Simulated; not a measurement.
# How the smallest direct gap on the k points sampled of wurtzite ZnS (high-temperature phase) moves with the method

No measured value is used here.

| level (code) | value (eV) |
|---|---|
| LDA | 1.96 |
| BLYP | ? |
| PBE | 2.22 |
| PBEsol | ? |
| RPBE | 2.39 |
| r²SCAN | 2.78 |

Question: Complete the blanks.

Answer: 
- BLYP, value (eV): 2.20
- PBEsol, value (eV): 2.08

Computed values are for a static lattice.  Values are at the measured cell. Cutoffs differ between the levels. The program's density-functional and Hartree–Fock values are scalar-relativistic unless marked +SOC, with PAW data made under PBE.
